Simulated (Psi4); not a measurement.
# C2F2 (SMILES FC#CF): M06-L/cc-pVTZ

What is the vertical singlet–triplet gap of C2F2 at M06-L/cc-pVTZ? 

The calculation is run with Psi4 1.11.

1 further run of the same task is left out (set aside as unsound or not needed).

## Step 1: Starting point

C2F2 has 4 atoms, charge 0, and is taken as a singlet. SMILES: `FC#CF`. The coordinates come from a PBE0-D4/def2-TZVP relaxation.

Bond lengths: F1–C2 1.277 Å, C2–C3 1.184 Å, C3–F4 1.277 Å. Angles: F1–C2–C3 180.0°, C2–C3–F4 180.0°.

## Step 2: The energy at M06-L/cc-pVTZ

Input file input.json:

```json
{
 "schema_name": "qcschema_input",
 "schema_version": 1,
 "molecule": {
  "schema_name": "qcschema_molecule",
  "schema_version": 2,
  "symbols": ["F", "C", "C", "F"],
  "geometry": [-0.25775864, 0.24188494, 3.50128456, -0.06368377, 0.05706973, 1.10208828, 0.11602918, -0.11413946, -1.12136348, 0.31010406, -0.29895467, -3.52055977],
  "molecular_charge": 0,
  "molecular_multiplicity": 1,
  "fix_symmetry": "c1",
  "fix_com": true,
  "fix_orientation": true
 },
 "driver": "energy",
 "model": {
  "method": "m06-l",
  "basis": "cc-pVTZ"
 },
 "keywords": {
  "reference": "rks",
  "puream": true,
  "e_convergence": 1e-09,
  "d_convergence": 1e-08,
  "scf_type": "pk",
  "dft_radial_points": 99,
  "dft_spherical_points": 590,
  "scf_properties": ["QUADRUPOLE", "DIPOLE", "WIBERG_LOWDIN_INDICES"]
 }
}
```

Started as:

```
$ psi4 --qcschema input.json -n 1 --memory 1600MB
```

stdout:

```text
[...]
  Running in c1 symmetry.
[...]
  Nuclear repulsion =   95.510997052494560
[...]
  Multiplicity = 1
[...]
  Nalpha       = 15
  Nbeta        = 15
[...]
    Number of basis functions: 120
[...]
   @RKS iter   1:  -275.64740532177490   -8.55363e-02   5.04045e-03 ADIIS/DIIS
[...]
   @RKS iter   9:  -275.80717443343991   -8.74820e-11   7.90787e-09 DIIS
[...]
    Orbital Energies [Eh]
    ---------------------
    Doubly Occupied:
       1A    -24.582679     2A    -24.582678     3A    -10.140067
       4A    -10.137610     5A     -1.275493     6A     -1.274416
       7A     -0.741653     8A     -0.607185     9A     -0.573222
      10A     -0.483046    11A     -0.483046    12A     -0.461221
      13A     -0.461221    14A     -0.251990    15A     -0.251990
[...]
  @RKS Final Energy:  -275.80717443343991
   => Energetics <=
    Nuclear Repulsion Energy =             95.5109970524945595
    One-Electron Energy =                -569.5230013423254150
    Two-Electron Energy =                 229.9096133483902236
    DFT Exchange-Correlation Energy =     -31.7047834919992546
    Empirical Dispersion Energy =           0.0000000000000000
    VV10 Nonlocal Energy =                  0.0000000000000000
    Total Energy =                       -275.8071744334399114
[...]
 Multipole Moments:
 ------------------------------------------------------------------------------------
     Multipole            Electronic (a.u.)      Nuclear  (a.u.)        Total (a.u.)
 ------------------------------------------------------------------------------------
 L = 1.  Multiply by 2.5417464519 to convert [e a0] to [Debye]
 Dipole X            :         -0.7851812            0.7851812            0.0000001
 Dipole Y            :          0.8560459           -0.8560460           -0.0000001
 Dipole Z            :          0.2891273           -0.2891281           -0.0000008
 Magnitude           :                                                    0.0000008
 L = 2.  Multiply by 1.3450342976 to convert [e a0^2] to [Debye ang]
 Quadrupole XX       :        -16.4553639            1.5685468          -14.8868171
 Quadrupole XY       :          1.4969666           -1.4967625            0.0002042
[...]
```

The result, in JSON:

```text
{
 "driver": "energy",
 "model": {
  "method": "m06-l",
  "basis": "cc-pVTZ"
 },
 "success": true,
 "return_result": -275.8071744334399,
 "properties": {
  "calcinfo_nbasis": 120,
  "calcinfo_nmo": 120,
  "calcinfo_nalpha": 15,
  "calcinfo_nbeta": 15,
  "calcinfo_natom": 4,
  "nuclear_repulsion_energy": 95.51099705249456,
  "return_energy": -275.8071744334399,
  "scf_one_electron_energy": -569.5230013423254,
  "scf_two_electron_energy": 229.90961334839022,
  "scf_xc_energy": -31.704783491999255,
  "scf_dipole_moment": [6.426696952388511e-08, -6.123495088772302e-08, -7.953859826326237e-07],
  "scf_total_energy": -275.8071744334399,
  "scf_iterations": 9
 }
}
```

It took 16 s on 1 thread of Intel Xeon 6975P-C (Granite Rapids), shared host; peak memory 0.74 GiB.

## Step 3: The triplet at the same level

Input file calc.dat:

```
memory 1600 mb

molecule system {
  0 3
  F     -0.25775864     0.24188494     3.50128456
  C     -0.06368377     0.05706973     1.10208828
  C      0.11602918    -0.11413946    -1.12136348
  F      0.31010406    -0.29895467    -3.52055977
  units bohr
  symmetry c1
  no_reorient
  no_com
}

set {
  basis                cc-pVTZ
  reference            uks
  puream               true
  e_convergence        1e-09
  d_convergence        1e-08
  scf_type             pk
  dft_radial_points    99
  dft_spherical_points 590
  maxiter              100
}

energy("m06-l")
print_variables()
```

Started as:

```
$ psi4 calc.dat calc.out -n 1
```

calc.out:

```text
[...]
  Running in c1 symmetry.
[...]
  Nuclear repulsion =   95.510997052494560
[...]
  Multiplicity = 3
[...]
  Nalpha       = 16
  Nbeta        = 14
[...]
    Number of basis functions: 120
[...]
   @UKS iter   1:  -275.38008781702052    1.81781e-01   5.31558e-03 ADIIS/DIIS
[...]
   @UKS iter  12:  -275.57710748969413   -2.50111e-12   1.80583e-09 DIIS
[...]
   @S^2 Observed:                2.006684819E+00
[...]
    Orbital Energies [Eh]
    ---------------------
    Alpha Occupied:
       1A    -24.574375     2A    -24.574374     3A    -10.165871
       4A    -10.163321     5A     -1.280838     6A     -1.279363
       7A     -0.813295     8A     -0.620594     9A     -0.587993
      10A     -0.510302    11A     -0.493338    12A     -0.475249
      13A     -0.463198    14A     -0.312100    15A     -0.286317
      16A     -0.036843
    Alpha Virtual:
      17A      0.005920    18A      0.032275    19A      0.058363
      20A      0.255872    21A      0.290262    22A      0.293240
      23A      0.332186    24A      0.380838    25A      0.387127
[...]
  @UKS Final Energy:  -275.57710748969413
   => Energetics <=
    Nuclear Repulsion Energy =             95.5109970524945595
    One-Electron Energy =                -569.0994562642675874
    Two-Electron Energy =                 229.7453482341520044
    DFT Exchange-Correlation Energy =     -31.7339965120730696
    Empirical Dispersion Energy =           0.0000000000000000
    VV10 Nonlocal Energy =                  0.0000000000000000
    Total Energy =                       -275.5771074896941286
[...]
 Multipole Moments:
 ------------------------------------------------------------------------------------
     Multipole            Electronic (a.u.)      Nuclear  (a.u.)        Total (a.u.)
 ------------------------------------------------------------------------------------
 L = 1.  Multiply by 2.5417464519 to convert [e a0] to [Debye]
 Dipole X            :         -0.7851812            0.7851812           -0.0000000
 Dipole Y            :          0.8560459           -0.8560460           -0.0000000
 Dipole Z            :          0.2891281           -0.2891281           -0.0000000
 Magnitude           :                                                    0.0000001
[...]
```

It took 28 s on 1 thread of Intel Xeon 6975P-C (Granite Rapids), shared host; peak memory 0.74 GiB.

## Step 4: Outcome

Level: M06-L/cc-pVTZ.

| quantity | value |
| --- | --- |
| singlet: total energy | -275.80717 Eh |
| singlet: dipole moment | 0.00 D |
| singlet: HOMO energy | -6.86 eV |
| singlet: LUMO energy | 0.41 eV |
| singlet: HOMO–LUMO gap | 7.26 eV |
| triplet: total energy | -275.57711 Eh |
| triplet: dipole moment | 0.00 D |
| triplet: HOMO energy (highest over α and β) | -1.00 eV |
| triplet: ⟨S²⟩ | 2.007 |
| vertical energy of the triplet above the singlet | 6.260 eV |

In words: At this shape the triplet lies 6.26 eV (604 kJ/mol) above the singlet.
